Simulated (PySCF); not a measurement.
Isomers of C4H8F2. Method used: PBE0-D3(BJ)/def2-SVP geometry optimisation, gas phase (PySCF). Energies are electronic, without zero-point or thermal terms, for one conformer each. No frequencies were run at this level. Point groups hold within 0.08 Å.

**Question.** Rank from lowest to highest electronic energy at this level (kcal/mol).
A. `[CH3:1][CH:2]([CH2:3][F:4])[CH2:5][F:6]` with C1–C2–C3–F4 -59°, C1–C2–C5–F6 -176°
B. `[CH3:1][CH2:2][C:3]([CH3:4])([F:5])[F:6]` with C1–C2–C3–C4 180° (CH3CH2CF2CH3)
C. `[CH3:1][C@H:2]([F:3])[CH2:4][CH2:5][F:6]` with C1–C2–C4–C5 180°, C2–C4–C5–F6 62°
D. `[CH3:1][CH:2]([CH3:3])[CH:4]([F:5])[F:6]` with C1–C2–C4–F5 -177° ((CH3)2CHCHF2)
E. `[CH3:1][C@@H:2]([F:3])[C@@H:4]([CH3:5])[F:6]` with C1–C2–C4–C5 -169°
F. `[CH3:1][CH2:2][CH2:3][CH:4]([F:5])[F:6]` with C1–C2–C3–C4 -177°, C2–C3–C4–F5 61°
G. `[CH3:1][C@H:2]([F:3])[C@@H:4]([CH3:5])[F:6]` with C1–C2–C4–C5 180°

**Answer.** B (0.0), D (5.1), F (6.6), G (11.3), E (11.6), C (13.8), A (16.9).

As drawn, the lowest has two fluorines on one carbon, which the highest lacks. Neighbours under 2.5 kcal/mol apart (CC(C)C(F)F and CCCC(F)F; C[C@H](F)[C@@H](C)F and C[C@@H](F)[C@@H](C)F; C[C@@H](F)[C@@H](C)F and C[C@H](F)CCF) can change places with a better method, another conformer or zero-point energy. C[C@H](F)[C@@H](C)F and C[C@@H](F)[C@@H](C)F are stereoisomers, 0.3 kcal/mol apart in the conformers taken.

```json
{"SMILES": "CCC(C)(F)F", "E (Eh)": "-356.30680", "E rel (kcal/mol)": "0.0", "dipole (D)": "2.11", "point group": "Cs", "A, B, C (MHz)": "5023, 2687, 2676"}
{"SMILES": "CC(C)C(F)F", "E (Eh)": "-356.29868", "E rel (kcal/mol)": "5.1", "dipole (D)": "2.00", "point group": "C1", "A, B, C (MHz)": "4703, 2823, 2381"}
{"SMILES": "CCCC(F)F", "E (Eh)": "-356.29631", "E rel (kcal/mol)": "6.6", "dipole (D)": "2.14", "point group": "C1", "A, B, C (MHz)": "7862, 1745, 1528"}
{"SMILES": "C[C@H](F)[C@@H](C)F", "E (Eh)": "-356.28887", "E rel (kcal/mol)": "11.3", "dipole (D)": "0.00", "point group": "Ci", "A, B, C (MHz)": "4588, 3053, 1976"}
{"SMILES": "C[C@@H](F)[C@@H](C)F", "E (Eh)": "-356.28830", "E rel (kcal/mol)": "11.6", "dipole (D)": "2.31", "point group": "C2", "A, B, C (MHz)": "4714, 2962, 2282"}
{"SMILES": "C[C@H](F)CCF", "E (Eh)": "-356.28476", "E rel (kcal/mol)": "13.8", "dipole (D)": "2.07", "point group": "C1", "A, B, C (MHz)": "6313, 2028, 1858"}
{"SMILES": "CC(CF)CF", "E (Eh)": "-356.27981", "E rel (kcal/mol)": "16.9", "dipole (D)": "2.00", "point group": "C1", "A, B, C (MHz)": "4256, 2789, 2020"}
```

**Question.** As an exercise, what shares would exp(−E/RT) give at 1000 K from these electronic energies alone (no entropy, no degeneracies)?

**Answer.** RT = 1.987 kcal/mol: CCC(C)(F)F 89.2 %, CC(C)C(F)F 6.9 %, CCCC(F)F 3.2 %, C[C@H](F)[C@@H](C)F 0.3 %, C[C@@H](F)[C@@H](C)F 0.3 %, C[C@H](F)CCF 0.1 %, CC(CF)CF under 0.1 %.

Time and hardware: 7 timed runs behind this (PBE0-D3(BJ)/def2-SVP geometry optimisation; inputs of 14 atoms) needed 21 to 70 s of wall time each (median 26 s), on one thread of Arm Neoverse V1 (where recorded). Some hosts were shared with other jobs, which can slow a run.
